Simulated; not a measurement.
Program: an electronic-structure code.

input.yaml

```yaml
crystal:
  periodic: [false, false, false]
  atoms:
    - { symbol: C, position_ang: [-0.589406, -1.898959, 0.174718] }
    - { symbol: C, position_ang: [-0.221313, -0.732119, 0.062375] }
    - { symbol: Si, position_ang: [0.332034, 1.012545, -0.104751] }
    - { symbol: H, position_ang: [-0.913556, -2.927024, 0.27408] }
    - { symbol: H, position_ang: [-0.092986, 1.552815, -1.440814] }
    - { symbol: H, position_ang: [-0.282514, 1.844926, 0.984762] }
    - { symbol: H, position_ang: [1.829041, 1.079914, 0.00403] }
basis:
  gaussian: { orbitals: def2-SVP }
hamiltonian:
  xc: pbe
md:
  timestep: 0.5
  n_steps: 25
  ensemble: nvt_langevin
  temperature: 300.0
  initial_velocities: maxwell_boltzmann
  seed: 549145
  friction: 0.005
  masses: [{ species: H, mass: 2.014 }]
  temperature_schedule: [{ n_steps: 500, end_temperature: 100.0 }]
scf:
  lower_state_search: "off"
```

Run as:

```bash
$ dft run input.yaml --threads 1 --pin off --max-ram 2048MiB --backend cpu --events-out ev --progress --plain --runs-dir out
```

Question: What does the program answer?

Answer: The input was rejected before any iteration.

```
Error: invalid value for `md.temperature_schedule`: takes 500 steps (the sum of its n_steps), more than the run's md.n_steps: 25 — raise that, or shorten the schedule
```

The PBE/def2-SVP dynamics run behind this (7 atoms in its input) lasted 0.02 s of wall time on one thread of AMD EPYC 9R45 (Zen 5). The host was shared with other jobs. The program was a development build.
